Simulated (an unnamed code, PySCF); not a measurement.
Species: C5H8, net charge 0, singlet state. SMILES: C=C/C=C\C
Coordinates optimised at B3LYP-D3(BJ)/def2-TZVP (unnamed code):
```
C
C 1 1.3390
H 2 1.0858 1 117.29
H 1 1.0862 2 117.83 3 0.00
C 1 1.4510 4 115.37 2 180.00
C 5 1.3352 1 123.78 4 0.00
H 6 1.0816 5 121.69 1 -180.00
H 6 1.0840 7 116.95 5 -180.00
H 5 1.0844 6 118.57 7 0.00
C 2 1.4949 3 115.19 1 180.00
H 10 1.0884 2 113.08 3 180.00
H 10 1.0941 11 107.94 9 122.64
H 10 1.0941 11 107.94 12 114.72
```
Charge 0, spin multiplicity 1.

Wanted: enthalpy of formation at 298 K, in kcal/mol. Terms: dispersion terms only where a functional's name holds one; non-relativistic; open shells spin-unrestricted; no spin-orbit coupling. Ab initio and DFT rows: single points at B3LYP-D3(BJ) geometries (unnamed code), with unscaled harmonic terms from B3LYP/6-31G* (unnamed code) at its own minima, enthalpies of formation by atomisation with measured atoms.

| species | coefficient | E at B3LYP/STO-3G (unnamed code), Eh | E at M06-2X/def2-TZVPD (PySCF), Eh | H(298 K) - E, kcal/mol |
|---|---|---|---|---|
| C=C/C=C\C | +1 | -192.92601 | -195.27867 | 75.95 |
| C atom | -5 | -37.35240 | -37.84258 | - |
| H atom | -8 | -0.46753 | -0.49815 | - |

The atoms take no thermal term, since their enthalpies of formation at 0 K are used: the result is the sum of coefficient times E, plus the molecule's thermal term, plus number times (enthalpy of formation minus H(298) - H(0)) over the atoms. Measured values of the atoms (G2/97 table in ASE), kcal/mol:

```tsv
atom	number	enthalpy of formation of the gas at 0 K	H(298) - H(0) of the element's standard state
C	5	169.98	0.25
H	8	51.63	1.01
```

Measured values: CRC Handbook, as tabulated in the package chemicals; they hold spin-orbit and core effects, anharmonicity and other conformers.  Value to compare with, the measured value: 19.5 kcal/mol. 1 Eh = 627.5095 kcal/mol.

Compute it at each level from the table, and compare with the measured value.


- B3LYP/STO-3G: the sum of coefficient times E is -2.42377 Eh, or -1520.94 kcal/mol; the thermal terms add 75.95; the atoms' measured terms add 1253.61. Result: -191.4 kcal/mol. Its error against the measured value is -210.9 kcal/mol.
- M06-2X/def2-TZVPD: the sum of coefficient times E is -2.08057 Eh, or -1305.58 kcal/mol; the thermal terms add 75.95; the atoms' measured terms add 1253.61. Result: 24.0 kcal/mol. Its error against the measured value is 4.5 kcal/mol.
